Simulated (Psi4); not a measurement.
Here is a job for Psi4. It runs the neutral CH2Cl radical at the GFN2-xTB geometry of its anion, not at the radical's own minimum.
```
memory 2 GB

molecule mol {
0 2
C     0.003763    0.162179   -1.249589
Cl   -0.001562    0.000183    0.619069
H     0.884064   -0.491403   -1.511094
H    -0.880087   -0.484781   -1.515547
}

set {
  basis aug-cc-pvdz
  reference uhf
}

energy('scf')
print_variables()
```

Problem. Give the nuclear repulsion energy at the level HF/aug-cc-pVDZ (Psi4).

Solution. 42.3385 Eh

Problem. Estimate the total energy that HF/aug-cc-pVDZ returns for this input.

Solution. -498.4603 Eh

Problem. Estimate the number of basis functions that HF/aug-cc-pVDZ returns for this input.

Solution. 68

The total energy belongs to the state on which the SCF converged, which isn't shown to be the lowest. The nuclear repulsion follows from the geometry alone, and the number of functions from the basis and the elements.
